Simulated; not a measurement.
## Worked example: the enthalpy of C3H7F + C2H6S → C3H8S + C2H5F

Species: C3H7F (2-fluoropropane) `CC(C)F`, singlet; C2H6S (ethanethiol) `CCS`, singlet; C3H8S (2-propanethiol) `CC(C)S`, singlet; C2H5F `CCF`, singlet. The partners trade F for SH; both sit on C, so the bond types are kept.

Shapes, held fixed at every level: PBE0-D4/def2-TZVP. Flexible molecules stand in one conformer, not always the lowest. Programs: an electronic-structure code. The zero-point and thermal terms to 298 K, harmonic and unscaled (PBE0-D4/def2-TZVP), stand in the table.

At HF/STO-3G; 1 Eh = 2625.50 kJ/mol:

```
species  energy (Eh)  H(298 K) − E (kJ/mol)  tabulated ΔfH (kJ/mol)
  C3H7F  -214.334494                  267.6                  -293.5
  C2H6S  -471.474886                  211.5                   -46.1
  C3H8S  -510.054414                  288.5                   -76.2
  C2H5F  -175.751487                  191.2                  -272.5
```

Task: Work out the reaction enthalpy at 298 K from the calculation and from the table of heats.

Result: 
1. Electronic: (-510.054414) + (-175.751487) − [(-214.334494) + (-471.474886)] = 0.003479 Eh = +9.1 kJ/mol.
2. Zero-point and thermal: (288.5) + (191.2) − [(267.6) + (211.5)] = +0.6 kJ/mol.
3. Computed ΔH = +9.7 kJ/mol.
4. From the heats of formation (Active Thermochemical Tables, CRC Handbook of Chemistry and Physics): (-76.2) + (-272.5) − [(-293.5) + (-46.1)] = -9.1 kJ/mol.
5. Computed less tabulated: +18.8 kJ/mol. Tabulated heats carry uncertainties of their own. The tabulated value of C3H7F is in doubt (older tables, estimates, or at odds with other calculations) and kept here.

Cost: 20 timed runs behind this took 0.02 s to 2.3 min of wall time each (median 0.18 s), on 1 to 4 threads of various AMD EPYC, Arm Neoverse and Intel Xeon processors (where recorded). Launch command of the longest: `dft run in.yaml --threads 1 --pin off --max-ram 2610MiB --events-out events.jsonl --progress --plain --runs-dir runs`. Some hosts were shared, and the program was a development build.
